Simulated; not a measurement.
Reaction (atomization): `C/C(Cl)=C\O` → 3 C• + Cl• + 5 H• + O•

Isolated molecules relaxed with PBE0-D4/def2-TZVP; ΔE leaves out vibrations. CBS: MP2 limit from def2 TZ/QZ plus the TZ coupled-cluster correction, frozen cores. This one scheme is used for every species, atoms too. DFT in def2-TZVPP. B3LYP here is the variant with VWN-RPA as its local correlation; programs differ in this. HSE06 is defined as in plane-wave codes. No spin–orbit coupling; open shells (•) take unrestricted orbitals. Spin–orbit coupling would lower the free atoms: a little for C, Cl, O. Each species was taken in one conformer, which may not be the lowest.

`C/C(Cl)=C\O`:

Z-matrix (Å, degrees):
```
C
C 1 1.486
H 1 1.093 2 110.9
H 1 1.093 2 110.9 3 119.4
H 1 1.094 2 112.3 3 -120.3
Cl 2 1.736 1 114.7 3 -60.1
C 2 1.331 1 127.5 3 119.9
O 7 1.352 2 126.6 1 0.0
H 7 1.082 2 121.4 1 180.0
H 8 0.962 7 109.9 2 -0.1
```

Problem. What is ΔE at CCSD(T)/CBS? (Estimate.)

Solution. The calculation gave: +941.6 kcal/mol.

Problem. What do these levels give: revPBE-D4, B3LYP-D4, HSE06-D4, BLYP, r2SCAN, PBE0, HSE06, CCSD(T)/def2-SVP, HF/def2-TZVPP, CCSD/def2-TZVPP, MP2/def2-QZVPP, CCSD/CBS(def2)? (An estimate is asked.)

Solution. The program gave: revPBE-D4 947.4, B3LYP-D4 940.8, HSE06-D4 952.2, BLYP 932.6, r2SCAN 946.2, PBE0 947.4, HSE06 948.6, CCSD(T)/def2-SVP 895.7, HF/def2-TZVPP 671.3, CCSD/def2-TZVPP 899.4, MP2/def2-QZVPP 953.7, CCSD/CBS(def2) 924.4 kcal/mol.

Largest T1 diagnostic among the species: 0.011.

The D4 term adds +7.5 kcal/mol with B3LYP and +3.9 kcal/mol with PBE0; it sums over pairs of atoms, weighted by their polarisabilities, and B3LYP, whose exchange is more repulsive, gets the larger term. From PBE to PBE0 (25 % exact exchange), in def2-TZVPP and without D4, ΔE moves by −21.9 kcal/mol: exact exchange takes away binding that semilocal exchange gives to molecules.

For atomizations the MP2-based limit and the directly extrapolated one differ by several kJ/mol either way, and by 10 to 25 for some Ge, Se and Sn compounds, so smaller differences from it don't rank the levels.

Wall-clock times of runs on species here (10 atoms): revPBE-D4/def2-TZVPP single point, 1.8 s; PBE0-D4/def2-TZVPP single point, 2.3 s; CCSD(T)/def2-SVP single point, 3.4 s; PBE0-D4/def2-TZVP relaxation, 18 s; MP2/def2-QZVPP single point, 19 s; PBE0-D4/def2-TZVP vibrational analysis, 2 min. They ran on 4 threads of Intel Xeon Platinum 8259CL. The hosts were shared with other jobs. The program was a development build.
